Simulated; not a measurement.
Input (wB97X-V/def2-TZVP):

Input:
```yaml
crystal:
  periodic: [false, false, false]
  atoms:
    - {symbol: C, position_ang: [-0.00000000, -0.00000000, -0.47198407]}
    - {symbol: C, position_ang: [0.00000000, 0.00000000, 0.72801579]}
    - {symbol: H, position_ang: [-0.00000000, -0.00000000, -1.53619029]}
basis:
  gaussian:
    orbitals: def2-TZVP
hamiltonian:
  xc: {name: wB97X-V}
magnetization: {spin_polarized: true, initial_magnetization: 1}
relax: {f_tol: 0.003, max_steps: 100}
```

End of the output:

```
mean field: 0.20 GiB planned
mean field evaluation 32: about -2084.5536 eV, gradient 7.8e-5 eV
mean field -2084.55362162 eV, -76.6059326335 hartree, gradient 1.2e-5 eV, S^2 0.772776; 0 other end points of the search recorded, 0 dependent functions left out
the calculation of the forces begins
reference -2084.55362070 eV, -76.6059325996 hartree; 7, 6 occupied and 61, 62 virtual orbitals, 404 factors
relax step   2: F+E_penalty+E_count = -2084.55362162 eV  Δ(F+E_penalty+E_count) = -2.182e-4 eV  max|allowed force component| = 2.816e-2 eV/Å  Δτ_max = 0.0018 Å  (53 SCF iters, accepted)
these checks for a lower state are left out or cut short: starts, cluster_reference, orbital_swaps, neighbouring_geometries, increment
integrals: 0.01 GiB planned
404 factors; their error is unknown
integrals: 0.04 GiB planned
102 factors; integrals over basis functions are off by at most 2.4e-5 eV
mean field: 0.20 GiB planned
mean field -2084.55363162 eV, -76.6059330007 hartree, gradient 1.3e-5 eV, S^2 0.772779; 0 other end points of the search recorded, 0 dependent functions left out
the calculation of the forces begins
reference -2084.55363069 eV, -76.6059329668 hartree; 7, 6 occupied and 61, 62 virtual orbitals, 404 factors
relax step   3: F+E_penalty+E_count = -2084.55363162 eV  Δ(F+E_penalty+E_count) = -9.992e-6 eV  max|allowed force component| = 2.532e-4 eV/Å  Δτ_max = 0.0005 Å  (39 SCF iters, accepted)
integrals: 0.01 GiB planned
404 factors; their error is unknown
integrals: 0.04 GiB planned
102 factors; integrals over basis functions are off by at most 2.4e-5 eV
mean field: 0.20 GiB planned
mean field evaluation 64: about -2084.5536 eV, gradient 1.8e-4 eV
mean field -2084.55363162 eV, -76.6059330007 hartree, gradient 1.3e-5 eV, S^2 0.772779; 2 other end points of the search recorded, 0 dependent functions left out
the calculation of the forces begins
reference -2084.55363069 eV, -76.6059329668 hartree; 7, 6 occupied and 61, 62 virtual orbitals, 404 factors
Total energy: -2084.55363069 eV, -76.6059329668 hartree
Atom 0 at    -0.000000    -0.000000    -0.470877 Å, force     0.000000     0.000000     0.000253 eV/Å
Atom 1 at     0.000000     0.000000     0.729176 Å, force    -0.000000     0.000000    -0.000105 eV/Å
Atom 2 at    -0.000000    -0.000000    -1.538457 Å, force    -0.000000     0.000000    -0.000149 eV/Å
Dipole moment:    -0.000000     0.000000    -0.167411 e Å
```

It need not be the lowest isomer of its formula.
